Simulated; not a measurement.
The (113) face of silicon in a growth gas of 1 Torr H2 and 0.01 Torr HCl at 800 K. For the counts of H and Cl on the top face that lie lowest in this gas, and for the bare face, the lowest of the starts tried (cell area 49.6 Å²). G₀ is the top face's excess energy a cell: the slab's energy less bulk crystal, ½ H2 and ½ Cl2 at 0 K for each atom, less the H-closed bottom (half the excess of the slab with H on both faces). Vibrations of the surface, zero-point energies and the entropy of mixing on the surface are left out, and the structures are those that fit small cells.

Level of theory: PBE (plane waves to 420 eV, PAW).

| structure (named by its start) | H | Cl | G₀ (eV a cell) |
|---|---|---|---|
| 1 pair of surface atoms bonded, no caps | 0 | 0 | 4.00 |
| 1 pair of surface atoms bonded, one H, on a paired Si atom of the top plane (ends with 1.0 μB) | 1 | 0 | 3.52 |
| 1 pair of surface atoms bonded, H on all but both atoms of one pair (paired Si atom of the top plane) | 2 | 0 | 2.68 |
| 1 pair of surface atoms bonded, H on 3 of 4 dangling bonds, none on a Si atom 0.4 Å lower (ends with 1.0 μB) | 3 | 0 | 1.79 |
| 1 pair of surface atoms bonded, H on every dangling bond | 4 | 0 | 0.70 |
| 1 pair of surface atoms bonded, Cl on a Si atom 0.4 Å lower, H on the other 3 dangling bonds | 3 | 1 | -0.88 |
| 1 pair of surface atoms bonded, Cl on both atoms of one pair (paired Si atom of the top plane), H elsewhere | 2 | 2 | -2.42 |

Gas data: H2 has Θ_rot = 85.35 K, σ = 2, Θ_vib = 5987 K; HCl has Θ_rot = 15.02 K, σ = 1, Θ_vib = 4152 K; ½ H2 + ½ Cl2 → HCl gives -0.913 eV at this level.

Question: Find the chemical potentials of H and Cl in this gas, then the surface energy of each structure. Which one does the gas favour?

Answer: For an ideal gas μ = −kT ln(q_t q_r q_v) with q_t = (2πmkT/h²)^(3/2) kT/p, q_r = T/(σΘ_rot), q_v = 1/(1 − e^(−Θ_vib/T)); kT = 0.0689 eV. H2: q_t = 1.01e9, q_r = 4.69, q_v = 1.001, μ = -1.536 eV, so Δμ(H) = -0.768 eV. HCl: q_t = 7.76e12, q_r = 53.3, q_v = 1.006, μ = -2.320 eV, so Δμ(Cl) = -0.913 + (-2.320) − (-0.768) = -2.465 eV. With γ = (G₀ − n_H Δμ(H) − n_Cl Δμ(Cl))/A and 1 eV/Å² = 16.02 J/m²: 0 H, 0 Cl: 1.29 J/m²; 1 H, 0 Cl: 1.39 J/m²; 2 H, 0 Cl: 1.36 J/m²; 3 H, 0 Cl: 1.32 J/m²; 4 H, 0 Cl: 1.22 J/m²; 3 H, 1 Cl: 1.26 J/m²; 2 H, 2 Cl: 1.31 J/m². Lowest: 1 pair of surface atoms bonded, H on every dangling bond, by 0.04 J/m².

Left out: 1 run of this family that did not converge or found no flat vacuum level.

Loss of hydrogen. Without HCl the H-covered start (4 H) and the lowest bare one cross where Δμ(H) = (G₀(H) − G₀(bare))/n_H = -0.82 eV; at 1 Torr H2 the formula above reaches that value near 850 K. Above it the bare face is lower. The bare row is the best of small cells; a real clean face may reconstruct on a larger one and lie lower, which would bring the crossing down, and partly covered structures and the entropy of mixing smear the change over a range of temperature.
